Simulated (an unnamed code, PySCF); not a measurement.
Molecule: 3,3-dichlorosiletane, C₃H₆Cl₂Si, net charge 0, singlet state. 
Coordinates optimised at B3LYP-D3(BJ)/def2-TZVP (unnamed code):
SMILES: ClC1(Cl)C[SiH2]C1
```xyz
12

Cl    -0.1948     0.8677    -1.5574
C     -0.3034     0.0455     0.0547
Cl    -2.0123     0.1581     0.6352
C      0.7338     0.6708     1.0076
Si     1.9209    -0.7079     0.4516
C      0.2282    -1.3947    -0.0800
H      0.4251     0.4996     2.0400
H      0.9158     1.7295     0.8566
H      2.6324    -1.4447     1.5202
H      2.8572    -0.3641    -0.6368
H     -0.1892    -2.0098     0.7187
H      0.0354    -1.8672    -1.0371
```
Charge 0, spin multiplicity 1.


Property: enthalpy of formation at 298 K (from the atomisation energy, B3LYP-D3(BJ)/def2-TZVP harmonic zero-point and thermal terms from PySCF, and the atoms' enthalpies of formation in the G2/97 table, which holds older values for B and Si; no spin-orbit terms, and no core term in the frozen-core levels), in kcal/mol. Valence correlation only, unless marked. UHF or UKS for open shells. No spin-orbit coupling. Non-relativistic unless marked X2C. The coupled-cluster limit lacks core correlation, which all-electron functionals hold. Basis-set limits of correlation are two-point, X^-3; Hartree-Fock from the larger set.

| level | program | enthalpy of formation at 298 K (kcal/mol) |
|---|---|---|
| BHLYP-D4/def2-TZVPD | unnamed code + dftd4 | 26.8 |
| LC-wPBE-D4/def2-TZVPD | unnamed code + dftd4 | -11.8 |

Q: Estimate the value at CCSD(T)/CBS(cc-pV(T+d)Z,cc-pV(Q+d)Z) as computed with the unnamed code.

A: -6.1 kcal/mol, so LC-wPBE-D4/def2-TZVPD differs from it by -5.7 kcal/mol.
